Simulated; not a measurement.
A nudged elastic band was laid between two geometries of BClH2O (5 atoms, charge 0, multiplicity 1).

Computed with an electronic-structure code, RKS revPBE-D4/def2-TZVP.

```yaml
movable_images: 7
climbing_image: yes
spring: 5.0 eV/Å²
optimiser: quadratic models (default)
start_path: through a guess of the saddle point
force_threshold: 0.05 eV/Å
iteration_limit: 60
end_points: relaxed
```

Initial state:

```xyz
5
Properties=species:S:1:pos:R:3
B 0.374 -0.013 0.065
O 0.557 -0.122 1.405
H -0.280 -0.211 1.896
H 1.323 0.102 -0.653
Cl -1.257 -0.037 -0.651
```

Final state:

```xyz
5
Properties=species:S:1:pos:R:3
B -0.086 -0.396 -1.007
O 0.748 0.366 1.477
H 0.493 -0.439 1.962
H 1.287 0.023 0.736
Cl -1.725 0.165 -1.106
```

Q: What changes between the two ends?

A: Bonds broken: B1–O2, B1–H4. Bonds formed: O2–H4. BClH2O becomes BCl + H2O.

Q: Give the energies along the band, and the barrier.

A: It converged. The highest image is number 5 of 0 to 8, 436.1 kJ/mol above the first end and 38.7 kJ/mol above the last; the last end lies 397.4 kJ/mol above the first. The profile has 2 maxima (images 1, 5) with wells between them (image 2): this band takes more than one step, which may be the mechanism or a detour left from its start path. Neighbouring images differ by up to 2.7 eV, so the band resolves the path poorly. A vibrational analysis at the climbing image gives one clearly imaginary mode, 1192i cm⁻¹: a first-order saddle point. The orbitals stay closed-shell, which can raise the energy where a bond breaks towards radicals; this wasn't checked here.

```json
{"image": "0", "path coordinate (Å)": "0.00", "energy (kJ/mol)": "0.0", "B1–O2 (Å)": "1.36", "B1–H4 (Å)": "1.20", "O2–H4 (Å)": "2.21"}
{"image": "1", "path coordinate (Å)": "0.72", "energy (kJ/mol)": "52.9", "B1–O2 (Å)": "1.35", "B1–H4 (Å)": "1.20", "O2–H4 (Å)": "2.21"}
{"image": "2", "path coordinate (Å)": "1.44", "energy (kJ/mol)": "25.8", "B1–O2 (Å)": "1.35", "B1–H4 (Å)": "1.20", "O2–H4 (Å)": "2.34"}
{"image": "3", "path coordinate (Å)": "2.17", "energy (kJ/mol)": "50.2", "B1–O2 (Å)": "1.36", "B1–H4 (Å)": "1.20", "O2–H4 (Å)": "2.22"}
{"image": "4", "path coordinate (Å)": "2.89", "energy (kJ/mol)": "178.5", "B1–O2 (Å)": "1.39", "B1–H4 (Å)": "1.21", "O2–H4 (Å)": "1.72"}
{"image": "5", "path coordinate (Å)": "3.61", "energy (kJ/mol)": "436.1", "B1–O2 (Å)": "1.61", "B1–H4 (Å)": "1.55", "O2–H4 (Å)": "1.10"}
{"image": "6", "path coordinate (Å)": "4.15", "energy (kJ/mol)": "404.3", "B1–O2 (Å)": "1.99", "B1–H4 (Å)": "2.16", "O2–H4 (Å)": "0.98"}
{"image": "7", "path coordinate (Å)": "4.69", "energy (kJ/mol)": "398.5", "B1–O2 (Å)": "2.45", "B1–H4 (Å)": "2.42", "O2–H4 (Å)": "0.97"}
{"image": "8", "path coordinate (Å)": "5.22", "energy (kJ/mol)": "397.4", "B1–O2 (Å)": "2.73", "B1–H4 (Å)": "2.26", "O2–H4 (Å)": "0.98"}
```

Q: What is the geometry of the highest image?

A: 
```xyz
5
Properties=species:S:1:pos:R:3
B 0.191 0.120 -0.489
O 0.597 0.226 1.062
H 0.106 -0.376 1.684
H 1.389 -0.213 0.428
Cl -1.566 -0.039 -0.623
```

Time of the run: 2.5 min on 2 threads of Intel(R) Xeon(R) Platinum 8259CL CPU @ 2.50GHz (Skylake/Cascade Lake), with other jobs on the host, peak memory 0.17 GiB.
